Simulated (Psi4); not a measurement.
# CH3O2 (SMILES [O]CO): UMN15/cc-pVQZ-F12 (density fitting, sweep point 3)

Aim: the energy change on altering one bond length of CH3O2 at UMN15/cc-pVQZ-F12 (density fitting, sweep point 3), from 2 runs. 

The calculation is run with Psi4 1.11.

### 1 The structure to begin with

The species is CH3O2 (6 atoms), meant as a doublet with charge 0. As SMILES, `[O]CO`. The shape is that of a GFN2-xTB optimisation. This is one conformer, not always the lowest.

Bond lengths: O1–C2 1.272 Å, C2–O3 1.402 Å, C2–H4 1.135 Å, C2–H5 1.135 Å, O3–H6 0.963 Å. Angles: O1–C2–O3 116.7°, O1–C2–H4 111.1°, O1–C2–H5 111.1°, O3–C2–H4 108.3°, O3–C2–H5 108.3°, C2–O3–H6 111.7°, H4–C2–H5 99.9°.

### 2 A single-point energy at UMN15/cc-pVQZ-F12 (density fitting, sweep point 3)

The input, job.in:

```
memory 1.6 GB

molecule system {
  0 2
  O     -0.193990    -1.510370     0.420690
  C      0.064160    -0.349870    -0.032000
  O     -0.574870     0.729090     0.596020
  H     -0.146480    -0.288940    -1.145900
  H      1.181630    -0.149820    -0.032830
  H     -0.330460     1.569910     0.194010
  symmetry c1
}

set basis cc-pVQZ-F12
set reference uks
set puream true
set scf_type df
set dft_radial_points 99
set dft_spherical_points 590
set maxiter 150

result, w = energy('mn15', return_wfn=True)
```

Command:

```
psi4 -n 1 job.in job.out
```

job.out:

```text
[...]
  Running in c1 symmetry.
[...]
  Nuclear repulsion =   75.039384000907205
[...]
  Multiplicity = 2
[...]
  Nalpha       = 13
  Nbeta        = 12
[...]
    Number of basis functions: 363
[...]
   @DF-UKS iter   1:  -189.96725513733841   -3.21236e-01   2.04618e-03 DIIS/ADIIS
[...]
   @DF-UKS iter  10:  -190.18787357973426   -3.47753e-07   3.48275e-07 DIIS
[...]
   @S^2 Observed:                7.559190141E-01
[...]
    Orbital Energies [Eh]
    ---------------------
    Alpha Occupied:
       1A    -18.881410     2A    -18.850385     3A    -10.185155
       4A     -1.138686     5A     -1.061973     6A     -0.706411
       7A     -0.612419     8A     -0.573067     9A     -0.524134
      10A     -0.436710    11A     -0.408763    12A     -0.374539
      13A     -0.329904
    Alpha Virtual:
      14A      0.022584    15A      0.050547    16A      0.051605
      17A      0.065606    18A      0.114042    19A      0.121883
      20A      0.124177    21A      0.134772    22A      0.139994
      23A      0.153588    24A      0.155795    25A      0.170194
[...]
  @DF-UKS Final Energy:  -190.18787357973426
   => Energetics <=
    Nuclear Repulsion Energy =             75.0393840009072051
    One-Electron Energy =                -408.7732396408223963
    Two-Electron Energy =                 157.0905388264694125
    DFT Exchange-Correlation Energy =     -13.5445567662884887
    Empirical Dispersion Energy =           0.0000000000000000
    VV10 Nonlocal Energy =                  0.0000000000000000
    Total Energy =                       -190.1878735797342586
[...]
 Multipole Moments:
 ------------------------------------------------------------------------------------
     Multipole            Electronic (a.u.)      Nuclear  (a.u.)        Total (a.u.)
 ------------------------------------------------------------------------------------
 L = 1.  Multiply by 2.5417464519 to convert [e a0] to [Debye]
 Dipole X            :         -0.6955039            1.3062753            0.6107714
 Dipole Y            :         -1.1359585            1.9903650            0.8544065
 Dipole Z            :          0.9728533           -1.8117919           -0.8389385
 Magnitude           :                                                    1.3441986
[...]
```

It took 3.7 min on 1 thread of AMD EPYC 9R45 (Zen 5), shared host; peak memory 1.4 GiB.

### 3 The distorted shape

The input, job.in:

```
memory 1600 mb

molecule mol {
  0 2
  O     -0.088673    -1.540834     0.977624
  C      0.169477    -0.380334     0.524934
  O     -0.469553     0.698626     1.152954
  H     -0.146480    -0.288940    -1.145900
  H      1.286947    -0.180284     0.524104
  H     -0.225143     1.539446     0.750944
  symmetry c1
}

set reference uks
set puream true
set scf_type df
set dft_radial_points 99
set dft_spherical_points 590
set maxiter 150

e_tot, wfn = energy('mn15/cc-pVQZ-F12', return_wfn=True)
```

Command:

```
psi4 -n 1 job.in job.out
```

job.out:

```text
[...]
  Running in c1 symmetry.
[...]
  Nuclear repulsion =   73.225446249072036
[...]
  Multiplicity = 2
[...]
  Nalpha       = 13
  Nbeta        = 12
[...]
    Number of basis functions: 363
[...]
   @DF-UKS iter   1:  -189.81881697361536   -3.39244e-01   2.35846e-03 ADIIS/DIIS
[...]
   @DF-UKS iter  12:  -190.13692142974892   -8.67775e-07   5.26585e-07 DIIS
[...]
   @S^2 Observed:                7.911628365E-01
[...]
    Orbital Energies [Eh]
    ---------------------
    Alpha Occupied:
       1A    -18.876585     2A    -18.862915     3A    -10.221537
       4A     -1.134624     5A     -1.062206     6A     -0.687915
       7A     -0.610694     8A     -0.532635     9A     -0.511853
      10A     -0.441662    11A     -0.399258    12A     -0.362333
      13A     -0.335290
    Alpha Virtual:
      14A     -0.013586    15A      0.029721    16A      0.048810
      17A      0.063033    18A      0.073265    19A      0.115784
      20A      0.117731    21A      0.128987    22A      0.134672
      23A      0.150250    24A      0.156235    25A      0.162463
[...]
  @DF-UKS Final Energy:  -190.13692142974892
   => Energetics <=
    Nuclear Repulsion Energy =             73.2254462490720357
    One-Electron Energy =                -405.1223086840792575
    Two-Electron Energy =                 155.2368029138569341
    DFT Exchange-Correlation Energy =     -13.4768619085986341
    Empirical Dispersion Energy =           0.0000000000000000
    VV10 Nonlocal Energy =                  0.0000000000000000
    Total Energy =                       -190.1369214297489236
[...]
 Multipole Moments:
 ------------------------------------------------------------------------------------
     Multipole            Electronic (a.u.)      Nuclear  (a.u.)        Total (a.u.)
 ------------------------------------------------------------------------------------
 L = 1.  Multiply by 2.5417464519 to convert [e a0] to [Debye]
 Dipole X            :         -0.6111517            1.2139151            0.6027634
 Dipole Y            :         -0.9048315            2.0170811            1.1122497
 Dipole Z            :          1.5435796           -2.3002084           -0.7566288
 Magnitude           :                                                    1.4740794
[...]
```

It took 4.4 min on 1 thread of AMD EPYC 9R45 (Zen 5), shared host; peak memory 1.4 GiB.

### 4 Outcome

Level: UMN15/cc-pVQZ-F12 (density fitting, sweep point 3).

| quantity | value |
| --- | --- |
| first shape: total energy | -190.18787 Eh |
| first shape: dipole moment | 3.42 D |
| first shape: HOMO energy (highest over α and β) | -8.98 eV |
| first shape: LUMO energy (lowest over α and β) | -3.36 eV |
| first shape: ⟨S²⟩ | 0.756 |
| distorted shape: total energy | -190.13692 Eh |
| distorted shape: dipole moment | 3.75 D |
| distorted shape: HOMO energy (highest over α and β) | -9.12 eV |
| distorted shape: LUMO energy (lowest over α and β) | -3.65 eV |
| distorted shape: ⟨S²⟩ | 0.791 |
| energy change with the C2–H4 bond stretched from 1.135 to 1.703 Å | 1.386 eV |

What this shows: With the C2–H4 bond stretched from 1.135 to 1.703 Å the energy rises by 1.39 eV (32 kcal/mol). The first shape isn't relaxed at this level, so the change isn't measured from a minimum.
